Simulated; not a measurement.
Input (FCI/6-31G):

Input:
```yaml
crystal:
  periodic: [false, false, false]
  atoms:
    - {symbol: Si, position_ang: [-0.00208985, 0.00098185, 0.08026338]}
    - {symbol: H, position_ang: [0.00076796, 1.40657062, -0.39205880]}
    - {symbol: H, position_ang: [1.23601882, -0.70198617, -0.33410250]}
    - {symbol: H, position_ang: [-1.20752894, -0.71833034, -0.39752608]}
basis:
  gaussian:
    orbitals: 6-31G
magnetization: {spin_polarized: true, initial_magnetization: 1}
correlation: {method: fci, electrons: outside_noble_gas}
```

Output:

```
Functional definition: HF
integrals: 0.00 GiB planned
402 factors; integrals over basis functions are off by at most 3.1e-8 eV
mean field: 0.05 GiB planned
mean field evaluation 1: about -7906.3545 eV, gradient 5.2e0 eV
mean field evaluation 2: about -7906.3565 eV, gradient 5.2e0 eV
mean field evaluation 4: about -7906.7176 eV, gradient 4.9e-1 eV
mean field evaluation 8: about -7906.7250 eV, gradient 7.6e-3 eV
mean field -7906.72503470 eV, -290.5667856545 hartree, gradient 2.5e-6 eV, S^2 0.755078; 0 other end points of the search recorded, 0 dependent functions left out
mean field evaluation 16: about -7906.7000 eV, gradient 2.0e-1 eV
5 core orbitals not correlated
reference -7906.70000994 eV, -290.5658660114 hartree; 4, 3 occupied and 10, 11 virtual orbitals, 402 factors
configuration interaction: 0.13 GiB planned
state -7908.60946475 eV, -290.6360371816 hartree
Total energy: -7908.60946475 eV, -290.6360371816 hartree
```
